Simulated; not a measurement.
Input for the program: R-B3LYP/def2-TZVPPD on CH4O (SMILES CO) with ghost functions, monomers drawn apart or pushed together. Files ending in .json are basis or fitting sets from the Basis Set Exchange.

Input:
```yaml
crystal:
  periodic: [false, false, false]
  atoms:
    - {symbol: C, position_ang: [0.17121726, -0.10310493, 3.77624903]}
    - {symbol: O, position_ang: [0.25865235, -0.76407888, 5.03206103]}
    - {symbol: H, position_ang: [-0.84524703, 0.23748025, 3.55362397]}
    - {symbol: H, position_ang: [0.46122894, -0.82758795, 3.01701854]}
    - {symbol: H, position_ang: [0.84893134, 0.75415403, 3.70790121]}
    - {symbol: H, position_ang: [0.00572477, -0.14497216, 5.72368971]}
basis:
  gaussian:
    orbitals: def2-TZVPPD.json
    ghost_atoms:
      - {symbol: S, position_ang: [0.08035804, 1.49548586, -0.19620550]}
      - {symbol: H, position_ang: [1.29801576, 0.93039521, -0.21268552]}
      - {symbol: H, position_ang: [-0.53190062, 0.32486186, -0.43573455]}
hamiltonian:
  xc: {name: B3LYP}
scf: {lower_state_search: off}
```

Program output:

```
WARN dft: RAYON_NUM_THREADS=1 ignored (pool sized by the plan → 1); use --threads N
Functional definition: B3LYP
these checks for a lower state are left out or cut short: stability, starts, cluster_reference, orbital_swaps, neighbouring_geometries, increment
integrals: 0.12 GiB planned
1013 factors; their error is unknown
mean field: 1.02 GiB planned
mean field evaluation 1: about -3145.1082 eV, gradient 5.3e1 eV
mean field evaluation 2: about -3137.4312 eV, gradient 8.3e1 eV
mean field evaluation 4: about -3150.5281 eV, gradient 3.7e0 eV
mean field evaluation 8: about -3150.5474 eV, gradient 3.2e-2 eV
mean field -3150.54743427 eV, -115.7804826917 hartree, gradient 5.0e-6 eV, S^2 0.000000; 0 other end points of the search recorded, 0 dependent functions left out
reference -3150.54765957 eV, -115.7804909714 hartree; 9, 9 occupied and 221, 221 virtual orbitals, 1013 factors
Total energy: -3150.54765957 eV, -115.7804909714 hartree
Checks for a lower state left out: stability, starts, cluster_reference, orbital_swaps, neighbouring_geometries, increment
```

Self-consistency was reached.

Cost: around 1.3 core-seconds (rough).
